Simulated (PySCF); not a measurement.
# BOF (fluoro(oxo)borane): levels of theory compared

Aim: a comparison of 6 runs (PBE0/STO-3G, SVWN5/STO-3G, UPBE0/STO-3G, wB97X-V/STO-3G, BCCD(T)/STO-3G, CCSD(T)/STO-3G) of BOF (fluoro(oxo)borane). Input form: a Python script.

Program for the calculation: PySCF 2.14.0.

3 further runs of the same task are left out: 3 set aside as unsound or not needed.

## 1. The structure to begin with

BOF has 3 atoms, charge 0, and is taken as a singlet. As SMILES, `O=BF`. One bond was lengthened or shortened from a relaxed shape.

Bond lengths: O1–B2 1.447 Å, B2–F3 1.282 Å. Angles: O1–B2–F3 180.0°.

## 2. A single-point energy at PBE0/STO-3G (run 1)

Contents of geometry.xyz:

```xyz
3

O      1.175656    -0.675797     0.573898
B      0.020300    -0.011600     0.009900
F     -1.003400     0.576800    -0.489800
```

Contents of calc.py:

```python
from pyscf import gto, dft

mol = gto.M(
    atom='geometry.xyz',
    spin=0,
    verbose=3,
    basis='sto-3g',
    max_memory=1860,
)

myscf = dft.RKS(mol, xc='pbe0')
myscf.grids.level = 5
myscf.conv_tol = 1e-10
myscf.kernel()
if not myscf.converged:
    myscf = myscf.newton().run(myscf.mo_coeff, myscf.mo_occ)

etot = myscf.e_tot
print('E(%s) = %.9f' % ('PBE0', etot))
```

Command:

```sh
$ OMP_NUM_THREADS=1 python calc.py
```

Log:

```text
converged SCF energy = -196.956615402424
E(PBE0) = -196.956615402
```

It took 2 s on 1 thread of Arm Neoverse V1, shared host; peak memory 0.18 GiB.

## 3. The energy at SVWN5/STO-3G (run 2)

Contents of mol.xyz:

```xyz
3
BFO
O      1.175656    -0.675797     0.573898
B      0.020300    -0.011600     0.009900
F     -1.003400     0.576800    -0.489800
```

Contents of run.py:

```python
from pyscf import gto, dft

molecule = gto.M(
    atom='mol.xyz',
    basis='sto-3g',
    verbose=3,
    spin=0,
    max_memory=1860,
)

mf = dft.RKS(molecule)
mf.xc = 'svwn'
mf.grids.level = 5
mf.conv_tol = 1e-10
mf.kernel()
if not mf.converged:
    mf = mf.newton().run(mf.mo_coeff, mf.mo_occ)

e_tot = mf.e_tot
print('Final energy', e_tot)
```

Command:

```sh
$ OMP_NUM_THREADS=1 python run.py
```

Log:

```text
converged SCF energy = -195.688835435199
Final energy -195.6888354351987
```

It took 1.6 s on 1 thread of Arm Neoverse V1, shared host; peak memory 0.13 GiB.

Runs 3 to 5 aren't shown in full; the table further down has their settings and results.

## 4. A single-point energy at CCSD(T)/STO-3G (run 6)

Contents of input.py:

```python
from pyscf import gto, cc

mol = gto.Mole()
mol.atom = '''
O      2.221668    -1.277071     1.084510
B      0.038361    -0.021921     0.018708
F     -1.896151     1.089994    -0.925588
'''
mol.verbose = 3
mol.unit = 'bohr'
mol.basis = 'sto-3g'
mol.max_memory = 1860
mol.build()

calc0 = mol.RHF()
calc0.conv_tol = 1e-10
calc0.kernel()
if not calc0.converged:
    calc0 = calc0.newton().run(calc0.mo_coeff, calc0.mo_occ)

mycc = cc.CCSD(calc0, frozen=3)
mycc.kernel()
e_t = mycc.ccsd_t()
etot = mycc.e_tot + e_t
print('E = %.10f Eh' % etot)
```

Command:

```sh
$ OMP_NUM_THREADS=1 python input.py
```

Log:

```text
converged SCF energy = -196.241398561873
E(CCSD) = -196.409200956376  E_corr = -0.1678023945029062
CCSD(T) correction = -0.0233756223011644
E = -196.4325765787 Eh
```

It took 0.99 s on 1 thread of Arm Neoverse V1, shared host; peak memory 0.12 GiB.

## 5. The series

| run | level | follow instability | nlc grid | energy (Eh) | dipole moment (D) of the reference | HOMO energy (eV) | LUMO energy (eV) | wall time |
| --- | --- | --- | --- | --- | --- | --- | --- | --- |
| 1 | PBE0/STO-3G | – | – | -196.956615 | 1.98 | -4.75 | 4.11 | 2 s |
| 2 | SVWN5/STO-3G | – | – | -195.688835 | 1.91 | -3.26 | 2.97 | 1.6 s |
| 3 | UPBE0/STO-3G | yes | – | -196.956615 | 1.98 | -4.75 | 4.11 | 7.2 s |
| 4 | wB97X-V/STO-3G | – | 1 | -197.088060 | 2.03 | -7.04 | 6.75 | 11 s |
| 5 | BCCD(T)/STO-3G | – | – | -196.432633 | – | – | – | 1.4 s |
| 6 | CCSD(T)/STO-3G | – | – | -196.432577 | 2.30 | -8.49 | 8.54 | 0.99 s |

## 6. Summary of results

| quantity | value |
| --- | --- |
| run 6: total energy | -196.43258 Eh |
| run 6: dipole moment (Hartree–Fock density) | 2.30 D |
| run 6: HOMO energy (Hartree–Fock orbitals) | -8.49 eV |
| run 6: LUMO energy (Hartree–Fock orbitals) | 8.54 eV |
| run 6: HOMO–LUMO gap (Hartree–Fock orbitals) | 17.02 eV |
| run 6: correlation energy (3 core orbitals frozen) | -191.2 mEh |
| run 6: (T) correction | -23.38 mEh |
| run 6: T1 diagnostic | 0.039 |

What this shows: Over runs 1, 2, 3, 4 the dipole moment (its size) runs from 1.91 D (SVWN5/STO-3G) to 2.03 D (wB97X-V/STO-3G). Over runs 1, 2, 3, 4 the HOMO–LUMO gap runs from 6.23 eV (SVWN5/STO-3G) to 13.80 eV (wB97X-V/STO-3G). Totals of different functionals can't be ranked against each other. In run 6 the T1 diagnostic is large, so a single reference may not serve. In runs 1, 2, 3, 4, 5, 6 the basis is minimal, so the values are rough. All runs together took 24 s, the longest 11 s.
